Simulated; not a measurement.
The input, for the program:

```yaml
crystal:
  periodic: [false, false, false]
  atoms:
    - {symbol: C, position_ang: [0.000000, 0.000000, -1.908300]}
    - {symbol: Ge, position_ang: [0.000000, 0.000000, -0.112300]}
    - {symbol: Cl, position_ang: [0.000000, 0.000000, 2.020600]}
basis:
  gaussian: {orbitals: STO-3G}
magnetization: {spin_polarized: true, initial_magnetization: 3}
correlation: {method: ccsdt, electrons: outside_noble_gas}
scf: {omitted_lower_state_checks: [cluster_reference]}
output: {forces: true}
```

```sh
$ dft run in.yaml --threads 1 --pin off --events-out ev --progress --plain --max-ram 2393MiB
```

Log:

```
these checks for a lower state are left out or cut short: cluster_reference
463 factors; integrals over basis functions are off by at most 4.0e-8 eV
mean field evaluation 1: about -69210.3729 eV, gradient 7.2e0 eV
mean field evaluation 2: about -69210.4094 eV, gradient 7.2e0 eV
mean field evaluation 4: about -69211.1032 eV, gradient 6.8e-1 eV
mean field evaluation 8: about -69211.1411 eV, gradient 4.1e-2 eV
mean field evaluation 16: about -69211.1409 eV, gradient 2.1e-4 eV
mean field evaluation 32: about -69211.5282 eV, gradient 3.1e-2 eV
mean field evaluation 64: about -69210.6814 eV, gradient 3.1e0 eV
mean field evaluation 96: about -69211.0016 eV, gradient 1.7e-2 eV
mean field evaluation 128: about -69211.2224 eV, gradient 5.5e-1 eV
mean field evaluation 160: about -69211.4543 eV, gradient 1.7e-6 eV
...
cycle   1  -2.59361228 eV  update   2.8e-7
cycle   2  -2.59361202 eV  change    2.5e-7 eV  update   2.2e-7
cycle   3  -2.59361164 eV  change    3.9e-7 eV  update   1.9e-7
cycle   4  -2.59361104 eV  change    6.0e-7 eV  update   1.5e-7
cycle   5  -2.59361044 eV  change    6.0e-7 eV  update   1.1e-7
cycle   6  -2.59361012 eV  change    3.2e-7 eV  update   7.2e-8
cycle   7  -2.59361000 eV  change    1.1e-7 eV  update   4.1e-8
cycle   8  -2.59360997 eV  change    3.1e-8 eV  update   2.8e-8
cycle   9  -2.59360995 eV  change    2.7e-8 eV  update   2.0e-8
cycle  10  -2.59360993 eV  change    1.7e-8 eV  update   1.4e-8
WARN: these amplitudes may be one of several solutions (largest doubles amplitude 0.61, level shift 0.00 eV)
the calculation of the forces begins
Total energy: -69214.12134194 eV, -2543.5720442999 hartree
Atom 0 at     0.000000     0.000000    -1.908300 Å, force    -0.000000     0.000000    -2.131390 eV/Å
Atom 1 at     0.000000     0.000000    -0.112300 Å, force     0.000000    -0.000000     0.072877 eV/Å
Atom 2 at     0.000000     0.000000     2.020600 Å, force    -0.000000     0.000000     2.058513 eV/Å
Dipole moment:    -0.000000     0.000000    -0.394100 e Å
Checks for a lower state left out: cluster_reference
```

Forces (eV/Å):
```
C    0.000  0.000 -2.131
Ge   0.000  0.000  0.073
Cl   0.000  0.000  2.059
```

Ran on 1 thread of Arm Neoverse V2, shared host: 8.5 s wall, 0.09 GiB peak host memory.
